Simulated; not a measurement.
**CH5AlN: composite energy at a relaxed geometry, by script**

Wanted for CH5AlN: a composite energy at a relaxed geometry. SMILES: [CH3][Al][NH2].

All numbers are computed with the Python package of the program. The levels of theory stand in the script.

## Step 1: The system

Bond lengths: C1–Al2 1.929 Å, Al2–N3 1.901 Å, C1–H4 1.053 Å, C1–H5 1.140 Å, C1–H6 1.168 Å, N3–H7 1.106 Å, N3–H8 1.032 Å. Angles: C1–Al2–N3 118.4°, Al2–C1–H4 111.3°, Al2–C1–H5 112.5°, Al2–C1–H6 111.1°, H4–C1–H5 107.4°, H4–C1–H6 109.2°, H5–C1–H6 105.1°, Al2–N3–H7 105.5°, Al2–N3–H8 106.9°, H7–N3–H8 103.3°.

The script holds or builds the structure itself.

## Step 2: The code

The input, ch5aln_composite.py:

```python
import itertools

import dft as az
from ase import Atoms
from ase.data import atomic_numbers, covalent_radii
import numpy as np

BASIS_SET = "def2-SVP"
XC = "pbe0"


def main() -> None:
    atoms = Atoms(["C", "Al", "N", "H", "H", "H", "H", "H"], positions=[
        [-0.847, 0.9964, -0.5126],
        [0.7429, 0.4021, 0.4039],
        [0.8831, -1.4353, 0.8698],
        [-1.514, 0.1986, -0.6784],
        [-0.6177, 1.4649, -1.5265],
        [-1.3928, 1.8331, 0.0918],
        [1.8907, -1.5518, 1.3098],
        [0.9469, -1.9651, -0.0137],
    ])
    mol = az.Crystal.molecule_from_ase(atoms)

    setup = (
        mol.calculation()
        .basis(gaussian=BASIS_SET)
        .functional(XC)
        .spin("collinear", total=1)
    )
    symbols = [site.symbol for site in mol.cartesian_sites]
    start = np.array([site.position_ang for site in mol.cartesian_sites], dtype=float)
    data = setup.relax(force_tolerance=0.01, max_steps=100).run().report
    end = np.array(data["positions_ang"])
    radius = [covalent_radii[atomic_numbers[s]] for s in symbols]
    span = lambda where, i, j: np.linalg.norm(where[i] - where[j])
    bonded = [(i, j) for i, j in itertools.combinations(range(len(symbols)), 2) if min(span(start, i, j), span(end, i, j)) < 1.2 * (radius[i] + radius[j])]
    print("pair        before    after (A)")
    for i, j in bonded:
        print(f"{symbols[i]}{i}-{symbols[j]}{j}".ljust(10), f"{span(start, i, j):8.4f} {span(end, i, j):8.4f}")
    for first, second in list(itertools.combinations(bonded, 2)):
        shared = set(first) & set(second)
        if shared and symbols[(j := shared.pop())] != "H":
            i, k = sorted((set(first) | set(second)) - {j})
            u, v = end[i] - end[j], end[k] - end[j]
            angle = np.degrees(np.arccos(np.clip(u @ v / np.linalg.norm(u) / np.linalg.norm(v), -1, 1)))
            print(f"final angle {symbols[i]}{i}-{symbols[j]}{j}-{symbols[k]}{k}: {angle:.2f} deg")

    minimum = az.Crystal.molecule()
    for symbol, place in zip(symbols, end):
        minimum = minimum.atom(symbol, place.tolist())
    at_minimum = minimum.calculation().spin("collinear", total=1)
    level = lambda method, basis: at_minimum.basis(gaussian=basis).correlation(method).run().report
    small, large, cluster = level("mp2", "cc-pVDZ"), level("mp2", "cc-pVTZ"), level("ccsd_t", "cc-pVDZ")
    corr = lambda each: (each["free_energy_ev"] - each["reference_energy_ev"]) / 27.211386246
    mp2_limit = (27 * corr(large) - 8 * corr(small)) / 19
    pieces = {"HF / cc-pVTZ": large["reference_energy_ev"] / 27.211386246, "MP2 correlation, DZ-TZ limit": mp2_limit, "CCSD(T) - MP2 / cc-pVDZ": corr(cluster) - corr(small)}
    for name, value in pieces.items():
        print(f"{name:32s} {value:14.6f} Ha")
    print(f"{'sum':32s} {sum(pieces.values()):14.6f} Ha")
    print("T1 diagnostic", round(cluster["correlation"]["coupled_cluster"]["t1_diagnostic"], 4))


if __name__ == "__main__":
    main()
```

## Step 3: Running it

On the command line:

```
> python ch5aln_composite.py
```

Output:

```text
pair        before    after (A)
C0-Al1       1.9290   1.9757
C0-H3        1.0530   1.1032
C0-H4        1.1402   1.1024
C0-H5        1.1676   1.1023
Al1-N2       1.9007   1.7833
N2-H6        1.1056   1.0141
N2-H7        1.0321   1.0165
final angle Al1-C0-H3: 111.05 deg
final angle Al1-C0-H4: 110.97 deg
final angle Al1-C0-H5: 111.06 deg
final angle C0-Al1-N2: 118.28 deg
final angle H3-C0-H4: 108.29 deg
final angle H3-C0-H5: 108.30 deg
final angle H4-C0-H5: 107.02 deg
final angle Al1-N2-H6: 125.29 deg
final angle Al1-N2-H7: 125.05 deg
final angle H6-N2-H7: 109.66 deg
HF / cc-pVTZ                        -337.203989 Ha
MP2 correlation, DZ-TZ limit          -0.495746 Ha
CCSD(T) - MP2 / cc-pVDZ               -0.045349 Ha
sum                                 -337.745084 Ha
T1 diagnostic 0.0148
```

Run time: 72 s. Hardware: 1 thread of Arm Neoverse V2, shared host; peak memory 0.41 GiB.

## Step 4: How the relaxation of run 0 went

The steps of the relaxation:

| step | energy from step 1 (eV) | largest force component (eV/Å) |
| --- | --- | --- |
| 1 | 0.0000 | 3.2856 |
| 2 | -0.3420 | 1.4700 |
| 3 | -0.5675 | 0.4512 |
| 4 | -0.5644 | 0.6262 |
| 5 | -0.6114 | 0.0763 |
| 6 | -0.6118 | 0.0530 |
| 7 | -0.6142 | 0.0209 |
| 8 | -0.6146 | 0.0103 |
| 9 | -0.6147 | 0.0377 |
| 10 | -0.6148 | 0.0201 |
| 11 | -0.6150 | 0.0044 |
| 12 | -0.6151 | 0.0173 |
| 13 | -0.6151 | 0.0325 |
| 14 | -0.6152 | 0.0177 |
| 15 | -0.6152 | 0.0188 |
| 16 | -0.6152 | 0.0091 |
| 17 | -0.6152 | 0.0045 |

Step 1 is the start. Step 4 was tried and not accepted.

Before: Bond lengths: C1–Al2 1.929 Å, Al2–N3 1.901 Å, C1–H4 1.053 Å, C1–H5 1.140 Å, C1–H6 1.168 Å, N3–H7 1.106 Å, N3–H8 1.032 Å. Angles: C1–Al2–N3 118.4°, Al2–C1–H4 111.3°, Al2–C1–H5 112.5°, Al2–C1–H6 111.1°, H4–C1–H5 107.4°, H4–C1–H6 109.2°, H5–C1–H6 105.1°, Al2–N3–H7 105.5°, Al2–N3–H8 106.9°, H7–N3–H8 103.3°.

After: Bond lengths: C1–Al2 1.976 Å, Al2–N3 1.783 Å, C1–H4 1.103 Å, C1–H5 1.102 Å, C1–H6 1.102 Å, N3–H7 1.014 Å, N3–H8 1.016 Å. Angles: C1–Al2–N3 118.3°, Al2–C1–H4 111.1°, Al2–C1–H5 111.0°, Al2–C1–H6 111.1°, H4–C1–H5 108.3°, H4–C1–H6 108.3°, H5–C1–H6 107.0°, Al2–N3–H7 125.3°, Al2–N3–H8 125.0°, H7–N3–H8 109.7°.

Run 0 is this relaxation; the runs after it count from 1.

## Step 5: What each run gave

One row for each of the 3 runs:

```
run    basis  method  energy (eV)  <S²>  iterations in all  CPU time (s)
  1  cc-pVDZ     mp2   -9184.5540  0.75                 15          0.73
  2  cc-pVTZ     mp2   -9188.2700  0.75                 12           3.5
  3  cc-pVDZ  ccsd_t   -9185.7880  0.75                125            10
```

## Step 6: Summary of results

| quantity | value |
| --- | --- |
| T1 diagnostic | 0.0148 |
| composite energy | -337.745084 Ha |
| runs compared | 3 |

What this shows: The dearest, run 3, took some 14 times as long as run 1. A T1 diagnostic under about 0.02 supports a single-reference treatment, as here. Run 0: The relaxation took 15 moves; the largest shift is 0.527 Å, of atom 8 (H). Reading the output:
- The sum leaves out core correlation, relativity, the Hartree-Fock basis error and zero-point energy; a DZ-TZ extrapolation is rough.
- The species is open-shell (spin multiplicity 2).
- Inner cores stay frozen, so this is valence correlation.
- For Al to Cl the sets with a tight d function, cc-pV(X+d)Z, are usual.
